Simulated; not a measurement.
# Rock-salt SrTe

All values below come from PBE (plane waves, PAW).

Run with plane-wave cutoff 500 eV, 4×6×1 k mesh (along the axes of the cell as run), gaussian smearing 0.02 eV, scalar-relativistic PAW data made under PBE.

Cell: relaxed at this level.

| Item | Result |
|---|---|
| surface energy of the (110) face | 0.57 J/m² |
| ionisation potential of the slab | 4.19 eV |

The slab of 16 atoms is relaxed and unreconstructed.

Spin–orbit coupling is not included.

The result took about 14 core-minutes (a rough figure).
